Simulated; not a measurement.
# CH₄MgS (SMILES [MgH][CH2]S): energies and forces away from the minimum

An exercise on one series of results from a longer session: the logs are not shown, and one member is left open.

The runs use an electronic-structure code, Gaussian basis; single points with forces in def2-TZVPP.

Levels: PBE-D4, r2SCAN-D4, PBE0-D4, wB97M-V, Hartree-Fock, MP2, CCSD, CCSD(T). Each coordinate is moved by a Gaussian draw of the width named (0.7 of it for atoms other than hydrogen): 0.12, 0.09, 0.02, 0.02 Å.

Correlated methods freeze the cores. The outer core shell of Li, Na, Mg and K is correlated.

6 further runs of the same task are left out: 6 set aside as unsound or not needed.

## Starting geometry

SMILES `[MgH][CH2]S`, 7 atoms, charge 0, spin multiplicity 1.

Atoms are counted from 1 here; the program's logs count them from 0.

Bond lengths: Mg1–C2 2.116 Å, Mg1–S3 2.942 Å, Mg1–H4 1.643 Å, C2–S3 1.831 Å, C2–H5 1.093 Å, C2–H6 1.093 Å, S3–H7 1.347 Å. Angles: C2–Mg1–S3 38.2°, C2–Mg1–H4 133.4°, S3–Mg1–H4 96.3°, Mg1–C2–S3 96.1°, Mg1–C2–H5 116.8°, Mg1–C2–H6 123.8°, S3–C2–H5 102.9°, S3–C2–H6 106.2°, H5–C2–H6 107.4°, Mg1–S3–C2 45.7°, Mg1–S3–H7 72.1°, C2–S3–H7 98.1°.

Coordinates:

```mol
CH4MgS
  3D, bonds by distance, orders not assigned

  7  7  0  0  0  0  0  0  0  0999 V2000
   -1.5381   -0.0957   -0.4223 Mg  0  0
    0.0915    0.0058    0.9240 C   0  0
    1.3807   -0.4439   -0.2952 S   0  0
   -1.6498   -0.1098   -2.0614 H   0  0
    0.1686   -0.7924    1.6661 H   0  0
    0.4306    0.9294    1.4006 H   0  0
    1.1164    0.5067   -1.2119 H   0  0
  1  2  8  0
  1  3  8  0
  1  4  8  0
  2  3  8  0
  2  5  8  0
  2  6  8  0
  3  7  8  0
M  END
```

The first run:

relax/in.yaml

```yaml
crystal:
  periodic: [false, false, false]
  atoms:
    - {symbol: Mg, position_ang: [-1.538060, -0.095740, -0.422280]}
    - {symbol: C, position_ang: [0.091480, 0.005800, 0.924030]}
    - {symbol: S, position_ang: [1.380750, -0.443850, -0.295180]}
    - {symbol: H, position_ang: [-1.649770, -0.109820, -2.061370]}
    - {symbol: H, position_ang: [0.168600, -0.792450, 1.666070]}
    - {symbol: H, position_ang: [0.430590, 0.929350, 1.400590]}
    - {symbol: H, position_ang: [1.116400, 0.506710, -1.211860]}
basis:
  gaussian: {orbitals: def2-TZVP}
hamiltonian: {xc: pbe0, dispersion: d4}
relax: {f_tol: 0.005, max_steps: 200}
```

The command line of these runs was not kept.

Steps of the session up to this table: Finding the minimum; Reference energies at the minimum; Structure 1, width 0.12 Å; Structure 2, width 0.09 Å; Structure 3, width 0.02 Å; Structure 4, width 0.02 Å.

One of the session's tables, all rows but one given; the rest of the session is left out.

```
   method  RMS force component (eV/Å)  angle to CCSD(T) forces (°)  dipole (D)
   PBE-D4                       0.279                         26.9        1.19
r2SCAN-D4                       0.182                         21.5        1.26
  PBE0-D4                       0.171                         38.2        1.21
  wB97M-V                           ?                            ?           ?
  CCSD(T)                       0.167                    reference        1.15
```

Estimate the missing values for wB97M-V.

The run gave: RMS force component (eV/Å): 0.138; angle to CCSD(T) forces (°): 22.1; dipole (D): 1.19. In the column «RMS force component (eV/Å)» it is the lowest.

Time and hardware: 57 timed runs behind this (inputs of 7 atoms) took 1 s to 1.9 min of wall time each (median 2.1 s), on 2 threads (processor not recorded). Of these: PBE-D4/def2-TZVPP (11 runs), 1 to 1.4 s each; PBE0-D4/def2-TZVPP (11 runs), 1.2 to 2.1 s each; r2SCAN-D4/def2-TZVPP (11 runs), 1.9 to 2.4 s each; wB97M-V/def2-TZVPP (11 runs), 3.5 to 5.5 s each; PBE0-D4/def2-TZVP relaxation, 17 s; CCSD(T)/def2-TZVPP (11 runs), 11 s to 1.9 min each. The times give a sense of scale, and aren't a controlled comparison. The program was a development build.
